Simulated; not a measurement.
**Rock-salt YN**

Computed with PBEsol (plane waves, PAW).

Run with plane-wave cutoff 500 eV, 14×14×1 k mesh (along the axes of the cell as run), Fermi–Dirac smearing 0.05 eV, scalar-relativistic PAW data made under PBE.

Cell: relaxed at this level.

| Property | Result |
|---|---|
| surface energy of the (100) face | 1.12 J/m² |
| work function of the (100) face | 3.20 eV |

The slab of 12 atoms is relaxed and unreconstructed.

Static lattice: no zero-point or thermal effects.

Computing time: very roughly 7 core-minutes.
